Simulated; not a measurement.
Input (X2C-CCSD(T)/cc-pVTZ-DK):

Input:
```yaml
crystal:
  periodic: [false, false, false]
  atoms:
    - {symbol: C, position_ang: [-0.00031565, -0.01876434, 0.11346103]}
    - {symbol: C, position_ang: [-0.00366586, -0.21792541, 1.31771454]}
    - {symbol: C, position_ang: [0.00342830, 0.20380299, -1.23232147]}
    - {symbol: H, position_ang: [-0.00658048, -0.39119133, 2.36538959]}
    - {symbol: H, position_ang: [0.93286994, 0.33015230, -1.77073907]}
    - {symbol: H, position_ang: [-0.92297020, 0.25835959, -1.78777517]}
basis:
  gaussian:
    orbitals: cc-pVTZ-DK
magnetization: {spin_polarized: true, initial_magnetization: 1}
correlation: {method: ccsd_t, electrons: outside_noble_gas}
```

End of the output:

```
second order -11.60745656 eV of doubles, -0.00000000 eV of singles
coupled cluster: 0.83 GiB planned
cycle   1  -12.54186393 eV  change    -1.1e0 eV  update   2.4e-2
cycle   2  -12.57899548 eV  change   -3.7e-2 eV  update   5.7e-3
cycle   3  -12.57676047 eV  change    2.2e-3 eV  update   2.6e-3
cycle   4  -12.58062510 eV  change   -3.9e-3 eV  update   1.2e-3
cycle   5  -12.58183003 eV  change   -1.2e-3 eV  update   5.5e-4
cycle   6  -12.58257169 eV  change   -7.4e-4 eV  update   1.9e-4
cycle   7  -12.58279583 eV  change   -2.2e-4 eV  update   6.7e-5
cycle   8  -12.58283371 eV  change   -3.8e-5 eV  update   3.1e-5
cycle   9  -12.58283571 eV  change   -2.0e-6 eV  update   1.5e-5
coupled cluster: 0.83 GiB planned
perturbative correction -0.61065246 eV, -0.0224410641 hartree
Total energy: -3151.68325346 eV, -115.8222232769 hartree
Relativity: scalar
```

It need not be the lowest isomer of its formula.

The determinant is spin-contaminated: <S^2> is 0.96 against 0.75 for a pure state.
